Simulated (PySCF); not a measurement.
Ranking problems on computed properties.

All species are isolated and taken at one optimised geometry, non-relativistic unless stated; the electronic structure was computed with PySCF and density fitting.

Dipoles, sizes and rotational constants follow the conformer. The torsions of the flexible species, by atom-mapped SMILES:
- `[CH3:1][CH:2]([CH3:3])[CH2:4][C:5](=[O:6])[Cl:7]`: C1–C2–C4–C5 167°, C2–C4–C5–O6 -9°
- `[CH3:1][C:2](=[O:3])[O:4][CH2:5][F:6]`: C1–C2–O4–C5 180°, C2–O4–C5–F6 180°
- `[CH2:1]=[N:2][CH2:3]/[CH:4]=[CH:5]\[CH2:6][CH3:7]`: C1–N2–C3–C4 -118°, N2–C3–C4–C5 117°, C4–C5–C6–C7 -107°
- `[CH2:1]=[C:2]1[CH2:3][CH2:4][C@@:5]1([CH3:6])[NH2:7]`: H–N7–C5–C4 176°, H–N7–C5–C4 57°
- `[CH3:1][C:2](=[S:3])[c:4]1[cH:5][cH:6][cH:7][n:8][cH:9]1`: C1–C2–C4–C5 -164°
- `[CH3:1][C@H:2]([F:3])[C:4](=[O:5])[OH:6]`: C1–C2–C4–O5 -68°, H–O6–C4–C2 180°
- `[CH3:1][CH2:2][C@H:3]([CH3:4])[C:5](=[O:6])[Cl:7]`: C1–C2–C3–C4 -175°, C2–C3–C5–O6 -119°
- `[CH3:1][CH2:2][CH2:3][CH2:4][C:5](=[O:6])[Cl:7]`: C1–C2–C3–C4 180°, C2–C3–C4–C5 180°, C3–C4–C5–O6 0°
- `[CH3:1][S:2][c:3]1[cH:4][cH:5][n:6][cH:7][cH:8]1`: C1–S2–C3–C4 179°
- `[CH2:1]=[CH:2][CH2:3]/[N:4]=[CH:5]/[CH2:6][CH3:7]`: C1–C2–C3–N4 -130°, C2–C3–N4–C5 121°, N4–C5–C6–C7 124°
- `[CH3:1][c:2]1[cH:3][cH:4][o:5][c:6]1[C:7](=[O:8])[Cl:9]`: O5–C6–C7–O8 180°
- `[CH3:1][S:2][c:3]1[cH:4][cH:5][cH:6][cH:7][n:8]1`: C1–S2–C3–C4 180°

The conformers of `N#CC1(S)CC=CC1` aren't listed.

**Question.** Rank by electronic spatial extent ⟨r²⟩ about the centre of nuclear charge, lowest first (PBE0/def2-SVPD at GFN2-xTB geometries).
A. `CC(C)CC(=O)Cl`
B. `CC(=S)c1cccnc1`
C. `CC(=O)OCF`
D. `C=NC/C=C\CC`
E. `C=C1CC[C@@]1(C)N`

**Answer.** C (650 bohr²), E (738 bohr²), D (1013 bohr²), A (1212 bohr²), B (1463 bohr²).

**Question.** By how much do the two ends of that ranking differ?

**Answer.** By 813 bohr², between `CC(=S)c1cccnc1` and `CC(=O)OCF`.

**Question.** Rank by static isotropic polarisability, highest first (CAM-B3LYP/def2-SVPD at GFN2-xTB geometries).
A. `C[C@H](F)C(=O)O` (C3H5FO2)
B. `CSC1=CC=NC=C1` (C6H7NS)
C. `N#CC1(S)CC=CC1` (C6H7NS)
D. `C=CC/N=C/CC` (C6H11N)
E. `CCCCC(=O)Cl` (C5H9ClO)
F. `O=C(Cl)[C@@H](C)CC` (C5H9ClO)
G. `C#CF` (C2HF)

**Answer.** B (96.4 au), C (88.2 au), D (83.2 au), E (78.7 au), F (76.4 au), A (45.4 au), G (22.7 au).

**Question.** Give the two extremes of that set as polarisability volumes in Å³.

**Answer.** `C#CF` (fluoroacetylene): 3.37 Å³; `CSc1ccncc1`: 14.28 Å³.

**Question.** Rank by lowest triplet excitation (Tamm–Dancoff), lowest first (TDA CAM-B3LYP/def2-SVPD at GFN2-xTB geometries).
A. `C1=CCC(C#N)(C1)S`
B. `CCCCC(Cl)=O`
C. `CSc1ccncc1`
D. `O=C([C@H](CC)C)Cl`

**Answer.** C (4.00 eV), A (4.44 eV), D (4.54 eV), B (4.70 eV).

**Question.** Rank by smallest rotational constant, highest first (GFN2-xTB).
A. `F[C@H](C(=O)O)C` (C3H5FO2)
B. `C1CC([C@]1(C)N)=C` (C6H11N)
C. `C=NC/C=C\CC` (C6H11N)
D. `C(CC)CC(Cl)=O` (C5H9ClO)
E. `C#CF` (C2HF)

**Answer.** E (9.716 GHz), A (2.285 GHz), B (2.141 GHz), C (1.236 GHz), D (0.715 GHz).

**Question.** Rank by HOMO energy, lowest first (CAM-B3LYP/def2-SVPD at GFN2-xTB geometries).
A. `CSc1ccncc1` (C6H7NS)
B. `C#CF` (C2HF)
C. `C=CC/N=C/CC` (C6H11N)
D. `C1C(CC=C1)(S)C#N` (C6H7NS)
E. `CCCCC(Cl)=O` (C5H9ClO)

**Answer.** E (-9.98 eV), B (-9.85 eV), D (-8.83 eV), C (-8.60 eV), A (-7.86 eV).

**Question.** Give the two extremes of that set in hartree.

**Answer.** `CCCCC(=O)Cl`: -0.367 Eh; `CSc1ccncc1`: -0.289 Eh.

**Question.** Rank by dipole moment, lowest first (PBE0/def2-SVPD at GFN2-xTB geometries).
A. `C=NC/C=C\CC`
B. `C=C1CC[C@@]1(C)N`
C. `CC(C)CC(=O)Cl`
D. `CC1=C(C(=O)Cl)OC=C1`
E. `CSc1ccccn1`

**Answer.** B (0.79 D), E (1.29 D), A (1.68 D), C (2.98 D), D (4.67 D).

Wall times: TDDFT CAM-B3LYP/def2-SVPD (7 runs, 4 to 18 atoms), 1.6 s to 1.9 min each; TDDFT PBE0/def2-SVPD (7 runs, 11 to 18 atoms), 13 s to 2.2 min each. They ran on one thread of various Arm Neoverse processors (where recorded). This isn't a like-for-like benchmark. Some hosts were shared, so the times are rough.
